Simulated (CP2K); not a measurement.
# CH3O (hydroxymethyl radical): UPade/SZV-MOLOPT-SR-GTH (core potential)

Aim: the vertical ionisation energy of CH3O (hydroxymethyl radical) at UPade/SZV-MOLOPT-SR-GTH (core potential), from 2 runs. 

Program for the calculation: CP2K 2026.2.

2 further runs of the same task are left out: 2 set aside as unsound or not needed.

### Step 1. The structure to begin with

CH3O: 5 atoms, total charge 0, spin state doublet. SMILES: `[CH2]O`. The coordinates come from a PBE0-D4/def2-TZVP relaxation. This is one conformer, not always the lowest.

Bond lengths: C1–O2 1.357 Å, C1–H3 1.080 Å, C1–H4 1.084 Å, O2–H5 0.960 Å. Angles: C1–O2–H5 109.6°, O2–C1–H3 113.9°, O2–C1–H4 119.2°, H3–C1–H4 121.2°.

### Step 2. The energy at UPade/SZV-MOLOPT-SR-GTH (core potential)

job.inp

```
&GLOBAL
    PROJECT job
    RUN_TYPE ENERGY
    PRINT_LEVEL MEDIUM
&END GLOBAL

&FORCE_EVAL
    METHOD QS
    &DFT
        BASIS_SET_FILE_NAME BASIS_MOLOPT
        POTENTIAL_FILE_NAME GTH_POTENTIALS
        CHARGE 0
        MULTIPLICITY 2
        UKS T
        # Quickstep
        &QS
            METHOD GPW
            EPS_DEFAULT 1.0E-10
        &END QS
        # plane-wave cutoff in Ry
        &MGRID
            CUTOFF 400
            REL_CUTOFF 50
            NGRIDS 4
        &END MGRID
        &POISSON
            PERIODIC NONE
            POISSON_SOLVER MULTIPOLE
        &END POISSON
        &SCF
            SCF_GUESS ATOMIC
            EPS_SCF 1.0E-06
            MAX_SCF 40
            &OT ON
                MINIMIZER DIIS
                PRECONDITIONER FULL_SINGLE_INVERSE
            &END OT
            &OUTER_SCF
                EPS_SCF 1.0E-06
                MAX_SCF 10
            &END OUTER_SCF
        &END SCF
        # exchange and correlation
        &XC
            &XC_FUNCTIONAL PADE
            &END XC_FUNCTIONAL
        &END XC
        # extra output
        &PRINT
            &MOMENTS
                PERIODIC F
                REFERENCE COM
                MAX_MOMENT 1
            &END MOMENTS
            &MO_CUBES
                NLUMO 3
                NHOMO -1
                WRITE_CUBE F
            &END MO_CUBES
            &HIRSHFELD OFF
            &END HIRSHFELD
        &END PRINT
    &END DFT
    &SUBSYS
        &CELL
            ABC [angstrom] 9.6 9.1 7.5
            PERIODIC NONE
        &END CELL
        &COORD
            C     -0.327200    -0.313600     0.020200
            O      0.269400     0.900700     0.120200
            H     -1.375200    -0.266500    -0.236200
            H      0.274300    -1.179600    -0.230000
            H      1.208500     0.785300     0.284400
        &END COORD
        &TOPOLOGY
            &CENTER_COORDINATES
            &END CENTER_COORDINATES
        &END TOPOLOGY
        &KIND C
            BASIS_SET SZV-MOLOPT-SR-GTH-q4
            POTENTIAL GTH-PADE-q4
        &END KIND
        &KIND O
            BASIS_SET SZV-MOLOPT-SR-GTH-q6
            POTENTIAL GTH-PADE-q6
        &END KIND
        &KIND H
            BASIS_SET SZV-MOLOPT-SR-GTH-q1
            POTENTIAL GTH-PADE-q1
        &END KIND
    &END SUBSYS
&END FORCE_EVAL
```

Command:

```
OMP_NUM_THREADS=1 cp2k.psmp job.inp > job.out
```

Standard output:

```text
CP2K| version string:                                       CP2K version 2026.2
[...]
 GLOBAL| Method name                                                        CP2K
[...]
 GLOBAL| Run type                                                         ENERGY
[...]
 DFT| Spin unrestricted (spin-polarized) Kohn-Sham calculation               UKS
 DFT| Multiplicity                                                             2
[...]
 DFT| Charge                                                                   0
[...]
 FUNCTIONAL| PADE:
 QS| Method:                                                                 GPW
[...]
 QS| Density cutoff [a.u.]:                                                200.0
[...]
 QS| Relative density cutoff [a.u.]:                                        25.0
[...]
                             - Atoms:                                          5
[...]
                             - Spherical basis functions:                     11
[...]
 Number of electrons:                                                          7
[...]
     1 OT DIIS     0.80E-01    0.4     0.28305000       -21.2244026018 -2.12E+01
[...]
     4 OT DIIS     0.80E-01    0.5     0.00000059       -23.2613082888 -4.14E-11
  *** SCF run converged in     4 steps ***
[...]
  Overlap energy of the core charge distribution:               0.00000150543262
  Self energy of the core charge distribution:                -58.18236300214032
  Core Hamiltonian energy:                                     17.71620936129033
  Hartree energy:                                              23.41271476779669
  Exchange-correlation energy:                                 -6.20787092120063
  Total energy:                                               -23.26130828882131
[...]
                     Mulliken Population Analysis
 #  Atom  Element  Kind  Atomic population (alpha,beta) Net charge  Spin moment
       1     C        1         2.487799     1.575186    -0.062984     0.912613
       2     O        2         3.360760     3.197038    -0.557798     0.163723
       3     H        3         0.420490     0.455723     0.123787    -0.035233
       4     H        3         0.431616     0.465312     0.103072    -0.033696
       5     H        3         0.299335     0.306742     0.393923    -0.007407
 # Total charge and spin        7.000000     6.000000    -0.000000     1.000000
[...]
  Dipole moment [Debye]
    X=  0.1428074E+01 Y= -0.1262639E+01 Z= -0.5732115E-01  Total=      1.9070755
[...]
 HOMO - LUMO gap [eV] :    6.778519
 ENERGY| Total FORCE_EVAL ( QS ) energy [hartree]            -23.261308288821315
[...]
```

Wall time 25 s (1 thread of Arm Neoverse V1, shared host); peak memory 0.62 GiB.

### Step 3. The singlet cation

mol.inp

```
&GLOBAL
 PROJECT mol
 RUN_TYPE ENERGY
 PRINT_LEVEL MEDIUM
&END GLOBAL

&FORCE_EVAL
 METHOD Quickstep
 &DFT
  BASIS_SET_FILE_NAME BASIS_MOLOPT
  POTENTIAL_FILE_NAME GTH_POTENTIALS
  CHARGE 1
  MULTIPLICITY 1
  # Quickstep
  &QS
   METHOD GPW
   EPS_DEFAULT 1.0E-10
  &END QS
  # real-space grids
  &MGRID
   CUTOFF 400
   REL_CUTOFF 50
   NGRIDS 4
  &END MGRID
  &POISSON
   PERIODIC NONE
   POISSON_SOLVER MULTIPOLE
  &END POISSON
  &SCF
   SCF_GUESS ATOMIC
   EPS_SCF 1.0E-06
   MAX_SCF 150
   ADDED_MOS 5
   &DIAGONALIZATION
    ALGORITHM STANDARD
   &END DIAGONALIZATION
   &MIXING
    METHOD DIRECT_P_MIXING
    ALPHA 0.4
   &END MIXING
  &END SCF
  &XC
   &XC_FUNCTIONAL PADE
   &END XC_FUNCTIONAL
  &END XC
  &PRINT
   &MOMENTS
    PERIODIC F
    REFERENCE COM
    MAX_MOMENT 1
   &END MOMENTS
   &MO ON
    ENERGIES T
    OCCUPATION_NUMBERS T
    NDIGITS 6
    &EACH
     QS_SCF 0
    &END EACH
    ADD_LAST NUMERIC
   &END MO
   &HIRSHFELD OFF
   &END HIRSHFELD
  &END PRINT
 &END DFT
 # structure
 &SUBSYS
  &CELL
   ABC [angstrom] 9.6 9.1 7.5
   PERIODIC NONE
  &END CELL
  &COORD
   C      4.556150     4.375850     3.746100
   O      5.152750     5.590150     3.846100
   H      3.508150     4.422950     3.489700
   H      5.157650     3.509850     3.495900
   H      6.091850     5.474750     4.010300
  &END COORD
  &KIND C
   BASIS_SET SZV-MOLOPT-SR-GTH-q4
   POTENTIAL GTH-PADE-q4
  &END KIND
  &KIND O
   BASIS_SET SZV-MOLOPT-SR-GTH-q6
   POTENTIAL GTH-PADE-q6
  &END KIND
  &KIND H
   BASIS_SET SZV-MOLOPT-SR-GTH-q1
   POTENTIAL GTH-PADE-q1
  &END KIND
 &END SUBSYS
&END FORCE_EVAL
```

Command:

```
OMP_NUM_THREADS=1 cp2k.psmp -i mol.inp -o mol.out
```

Standard output:

```text
CP2K| version string:                                       CP2K version 2026.2
[...]
 GLOBAL| Method name                                                        CP2K
[...]
 GLOBAL| Run type                                                         ENERGY
[...]
 DFT| Spin restricted Kohn-Sham (RKS) calculation                            RKS
 DFT| Multiplicity                                                             1
[...]
 DFT| Charge                                                                   1
[...]
 FUNCTIONAL| PADE:
 QS| Method:                                                                 GPW
[...]
 QS| Density cutoff [a.u.]:                                                200.0
[...]
 QS| Relative density cutoff [a.u.]:                                        25.0
[...]
                             - Atoms:                                          5
[...]
                             - Spherical basis functions:                     11
[...]
 Number of electrons:                                                         12
[...]
     1 P_Mix/Diag. 0.40E+00    0.2     1.01313918       -22.1515180927 -2.22E+01
[...]
    13 DIIS/Diag.  0.97E-06    0.2     0.00000047       -22.9615279981 -9.28E-12
  *** SCF run converged in    13 steps ***
[...]
  Overlap energy of the core charge distribution:               0.00000150543262
  Self energy of the core charge distribution:                -58.18236300214032
  Core Hamiltonian energy:                                     16.22046137333038
  Hartree energy:                                              24.65532041189260
  Exchange-correlation energy:                                 -5.65494828661220
  Total energy:                                               -22.96152799809692
[...]
                     Mulliken Population Analysis
 #  Atom  Element  Kind  Atomic population                           Net charge
       1     C        1          3.721219                              0.278781
       2     O        2          6.364486                             -0.364486
       3     H        3          0.709978                              0.290022
       4     H        3          0.731914                              0.268086
       5     H        3          0.472403                              0.527597
 # Total charge                             12.000000                  1.000000
[...]
  Dipole moment [Debye]
    X=  0.9293730E+00 Y= -0.3016328E+01 Z= -0.1243553E+00  Total=      3.1587077
 ENERGY| Total FORCE_EVAL ( QS ) energy [hartree]            -22.961527998096919
[...]
```

Wall time 4.2 s (1 thread of Arm Neoverse V1, shared host); peak memory 0.57 GiB.

### Step 4. Summary of results

At UPade/SZV-MOLOPT-SR-GTH (core potential):

```
                                          quantity         value
                        doublet CH3O: total energy  -23.26131 Eh
                       doublet CH3O: dipole moment        1.91 D
  doublet CH3O: HOMO energy (highest over α and β)      -2.48 eV
   doublet CH3O: LUMO energy (lowest over α and β)      -0.34 eV
                                doublet CH3O: ⟨S²⟩         0.752
                      singlet cation: total energy  -22.96153 Eh
                       singlet cation: HOMO energy     -18.10 eV
                       singlet cation: LUMO energy     -13.68 eV
                     singlet cation: HOMO–LUMO gap       4.43 eV
vertical ionisation energy (to the singlet cation)      8.157 eV
```

**Reading.** The vertical ionisation energy comes to 8.16 eV (787 kJ/mol). Only the singlet of the ionised species was computed; a triplet could lie lower. In a minimal basis such a difference can be off by several eV, whatever the method.
